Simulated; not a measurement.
Computed with an electronic-structure code on PBE0-D4/def2-TZVP structures; ΔE is electronic, products minus reactants. CCSD(T)/CBS is the MP2 limit (def2-TZVPP, def2-QZVPP) plus CCSD(T) − MP2 in def2-TZVPP, frozen cores. This one scheme is used for every species. DFT in def2-TZVPP. B3LYP here is the variant with VWN-RPA as its local correlation; programs differ in this. HSE06 is defined as in plane-wave codes. One conformer a species, not always the lowest.

`OC1=COC1` + NH₃ → `NC1=COC1` + H₂O  (substitution at a C–O bond)

```json
{"level": "LDA (SPW92)", "ΔE (kJ/mol)": "-24.4", "difference from CCSD(T)/CBS": "1.9"}
{"level": "PBE-D4", "ΔE (kJ/mol)": "-23.0", "difference from CCSD(T)/CBS": "3.3"}
{"level": "revPBE-D4", "ΔE (kJ/mol)": "-24.6", "difference from CCSD(T)/CBS": "1.7"}
{"level": "BLYP-D4", "ΔE (kJ/mol)": "-21.7", "difference from CCSD(T)/CBS": "4.6"}
{"level": "r2SCAN-D4", "ΔE (kJ/mol)": "-22.1", "difference from CCSD(T)/CBS": "4.2"}
{"level": "B97M-V", "ΔE (kJ/mol)": "-19.1", "difference from CCSD(T)/CBS": "7.2"}
{"level": "PBE0-D4", "ΔE (kJ/mol)": "-24.9", "difference from CCSD(T)/CBS": "1.4"}
{"level": "B3LYP-D4", "ΔE (kJ/mol)": "-23.1", "difference from CCSD(T)/CBS": "3.2"}
{"level": "r2SCANh-D4", "ΔE (kJ/mol)": "-23.0", "difference from CCSD(T)/CBS": "3.3"}
{"level": "HSE06-D4", "ΔE (kJ/mol)": "-24.8", "difference from CCSD(T)/CBS": "1.5"}
{"level": "BHLYP-D4", "ΔE (kJ/mol)": "-23.7", "difference from CCSD(T)/CBS": "2.6"}
{"level": "CAM-B3LYP-D4", "ΔE (kJ/mol)": "-22.2", "difference from CCSD(T)/CBS": "4.1"}
{"level": "ωB97X-V", "ΔE (kJ/mol)": "-21.6", "difference from CCSD(T)/CBS": "4.7"}
{"level": "ωB97M-V", "ΔE (kJ/mol)": "-22.1", "difference from CCSD(T)/CBS": "4.2"}
{"level": "B2PLYP", "ΔE (kJ/mol)": "-22.6", "difference from CCSD(T)/CBS": "3.7"}
{"level": "PBE", "ΔE (kJ/mol)": "-21.4", "difference from CCSD(T)/CBS": "4.9"}
{"level": "revPBE", "ΔE (kJ/mol)": "-20.2", "difference from CCSD(T)/CBS": "6.1"}
{"level": "BLYP", "ΔE (kJ/mol)": "-18.3", "difference from CCSD(T)/CBS": "8.0"}
{"level": "r2SCAN", "ΔE (kJ/mol)": "-21.6", "difference from CCSD(T)/CBS": "4.7"}
{"level": "PBE0", "ΔE (kJ/mol)": "-23.5", "difference from CCSD(T)/CBS": "2.8"}
{"level": "B3LYP", "ΔE (kJ/mol)": "-20.5", "difference from CCSD(T)/CBS": "5.8"}
{"level": "r2SCAN0", "ΔE (kJ/mol)": "-23.6", "difference from CCSD(T)/CBS": "2.7"}
{"level": "HSE06", "ΔE (kJ/mol)": "-23.5", "difference from CCSD(T)/CBS": "2.8"}
{"level": "BHLYP", "ΔE (kJ/mol)": "-21.9", "difference from CCSD(T)/CBS": "4.4"}
{"level": "CAM-B3LYP", "ΔE (kJ/mol)": "-20.8", "difference from CCSD(T)/CBS": "5.5"}
{"level": "LC-ωPBE", "ΔE (kJ/mol)": "-23.6", "difference from CCSD(T)/CBS": "2.7"}
{"level": "RPA@PBE/def2-TZVPP", "ΔE (kJ/mol)": "-20.8", "difference from CCSD(T)/CBS": "5.5"}
{"level": "MP2/def2-SVP", "ΔE (kJ/mol)": "-25.3", "difference from CCSD(T)/CBS": "1.0"}
{"level": "CCSD/def2-SVP", "ΔE (kJ/mol)": "-21.5", "difference from CCSD(T)/CBS": "4.8"}
{"level": "CCSD(T)/def2-SVP", "ΔE (kJ/mol)": "-20.8", "difference from CCSD(T)/CBS": "5.5"}
{"level": "HF/def2-TZVPP", "ΔE (kJ/mol)": "-19.9", "difference from CCSD(T)/CBS": "6.4"}
{"level": "MP2/def2-TZVPP", "ΔE (kJ/mol)": "-28.1", "difference from CCSD(T)/CBS": "-1.8"}
{"level": "SCS-MP2/def2-TZVPP", "ΔE (kJ/mol)": "-25.0", "difference from CCSD(T)/CBS": "1.3"}
{"level": "CCSD/def2-TZVPP", "ΔE (kJ/mol)": "-23.3", "difference from CCSD(T)/CBS": "3.0"}
{"level": "CCSD(T)/def2-TZVPP", "ΔE (kJ/mol)": "-23.0", "difference from CCSD(T)/CBS": "3.3"}
{"level": "HF/def2-QZVPP", "ΔE (kJ/mol)": "-20.3", "difference from CCSD(T)/CBS": "6.0"}
{"level": "MP2/def2-QZVPP", "ΔE (kJ/mol)": "-30.1", "difference from CCSD(T)/CBS": "-3.8"}
{"level": "SCS-MP2/def2-QZVPP", "ΔE (kJ/mol)": "-27.0", "difference from CCSD(T)/CBS": "-0.7"}
{"level": "MP2/CBS(def2)", "ΔE (kJ/mol)": "-31.3", "difference from CCSD(T)/CBS": "-5.0"}
{"level": "CCSD/CBS(def2)", "ΔE (kJ/mol)": "-26.5", "difference from CCSD(T)/CBS": "-0.2"}
{"level": "CCSD(T)/CBS", "ΔE (kJ/mol)": "-26.3", "difference from CCSD(T)/CBS": "0"}
```

Largest T1 diagnostic among the species: 0.013.

From BLYP to BHLYP (50 % exact exchange), in def2-TZVPP and without D4, ΔE moves by −3.6 kJ/mol. Leaving LDA and LC-ωPBE aside and taking each functional with its dispersion term where it has one, the values, not all of them listed here, spread over 6.8 kJ/mol, from PBE-QIDH to B97M-V. LDA lies −3.0 kJ/mol from PBE without D4.

CCSD(T)/CBS has its own doubt, a few kJ/mol and more with outer-core shells, so smaller differences from it don't rank the levels.

Wall times of runs on species here (3 to 10 atoms): BLYP-D4/def2-TZVPP single point (4 runs), 0.2 to 2.6 s each; BHLYP-D4/def2-TZVPP single point (4 runs), 0.25 to 3.5 s each; B3LYP-D4/def2-TZVPP single point (4 runs), 0.25 to 4.9 s each; B97M-V/def2-TZVPP single point (4 runs), 0.55 to 11 s each; CCSD(T)/def2-QZVPP single point (2 runs), 1.4 to 10 s each; PBE0-D4/def2-TZVP vibrational analysis (4 runs), 0.8 s to 2.3 min each. They ran on 2 threads of various AMD EPYC and Arm Neoverse processors (where recorded). Some hosts were shared with other jobs. The program was a development build.
